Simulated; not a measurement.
Rock-salt KI: surface energy of the (100) face (lowest termination tried) by level of theory

No measured value is used here.

**Question.** Put these levels in order of the surface energy of the (100) face (lowest termination tried) that they give for rock-salt KI, smallest first: PBE, PBEsol, r²SCAN.

**Answer.** PBE (0.08 J/m²), PBEsol (0.10 J/m²), r²SCAN (0.11 J/m²)

Computed faces are unreconstructed. Each level is taken at its own relaxed cell. The program's density-functional and Hartree–Fock values are scalar-relativistic unless marked +SOC, with PAW data made under PBE.
